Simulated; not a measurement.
Isolated molecules relaxed with PBE0-D4/def2-TZVP; ΔE leaves out vibrations. CCSD(T)/CBS is the MP2 limit (def2-TZVPP, def2-QZVPP) plus CCSD(T) − MP2 in def2-TZVPP, frozen cores. This one scheme is used for every species. Functionals use def2-TZVPP.

Reaction (isomerisation): `C#COC` → `CC1=CO1`

```tsv
level	ΔE (kcal/mol)
r2SCAN-D4	19.0
B97M-V	17.6
ωB97M-V	24.5
r2SCANh	21.0
```

**Question.** What does CCSD(T)/CBS give? (Estimate.)

**Answer.** The calculation gave: +24.3 kcal/mol. The listed levels differ from it by -5.3, -6.7, 0.2, -3.3 kcal/mol.

Largest T1 diagnostic among the species: 0.029, so the coupled-cluster value is less sure than usual.

From PBE to PBE0 (25 % exact exchange), in def2-TZVPP and without D4, ΔE moves by +5.2 kcal/mol. At CCSD(T), def2-SVP lies +1.4 kcal/mol from the extrapolated value and def2-TZVPP −0.0 kcal/mol. Leaving LDA and LC-ωPBE aside and taking each functional with its dispersion term where it has one, the values, not all of them listed here, spread over 12.7 kcal/mol, from revPBE-D4 to BHLYP-D4. LDA lies +2.5 kcal/mol from PBE without D4.

CCSD(T)/CBS has its own doubt, a few kJ/mol and more with outer-core shells, so smaller differences from it don't rank the levels.

Wall times of runs on species here (8 atoms): revPBE-D4/def2-TZVPP single point (2 runs), 1.6 to 2.2 s each; BHLYP-D4/def2-TZVPP single point (2 runs), 2.2 to 5.5 s each; MP2/def2-QZVPP single point, 18 s; CCSD(T)/def2-TZVPP single point (2 runs), 45 s to 1.8 min each. They ran on 2 threads of Arm Neoverse V1 (where recorded). Some hosts were shared with other jobs. The program was a development build.
